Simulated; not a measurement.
**Structure relaxation of CsB3**

The calculation used an electronic-structure code, DFT PBE, scalar-relativistic, plane waves, PAW. Cutoff 420 eV, Γ-centred k mesh, Gaussian smearing, no spin polarisation in the final step.

CsB3 was placed on the Cu3Au (L1_2) structure type (Pm-3m, No. 221), with Cs in place of Au, B in place of Cu, at a guessed volume.

```xyz
4
Lattice="3.9877 0.0000 0.0000 0.0000 3.9877 0.0000 0.0000 0.0000 3.9877" Properties=species:S:1:pos:R:3 pbc="T T T"
Cs    0.0000    0.0000    0.0000
B     0.0000    1.9939    1.9939
B     1.9939    0.0000    1.9939
B     1.9939    1.9939    0.0000
```

Cell and atoms relax at zero pressure; the relaxation can't lower the symmetry of the start. After a coarse first stage the cell is made exact in the group found at 0.06 Å.

Energies over the elements count from the elements' standard structures at the same level, with no empirical corrections.

Which crystal results?

It keeps Pm-3m (No. 221). The result has the Cu3Au (L1_2) structure. Conventional cell: a = 4.198 Å. Around Cs lie 12 B at 2.97 Å; around B lie 4 Cs at 2.97 Å and 8 B at 2.97 Å.

```xyz
4
Lattice="4.1984 0.0000 0.0000 0.0000 4.1984 0.0000 0.0000 0.0000 4.1984" Properties=species:S:1:pos:R:3 pbc="T T T"
Cs    0.0000    0.0000    0.0000
B     0.0000    2.0992    2.0992
B     2.0992    0.0000    2.0992
B     2.0992    2.0992    0.0000
```

What are its volume, energy, density and gap?

The volume per atom is 18.50 Å³, the density is 3.71 g/cm³ and the energy over the elements is 3.15 eV/atom. The gap on the 12×12×12 mesh is 0 eV (a metal).

The final run used a 12×12×12 mesh on its 4-atom cell and 0.10 eV smearing. The k mesh leaves about 4 meV/atom of noise in metals. Symmetry constrained the relaxation, so the result can be a saddle point. The steps took roughly 16 core-seconds in all.

Cost: 3 runs of about 0.27 core-minutes in all, on Intel Xeon (Ice Lake) (shared hosts).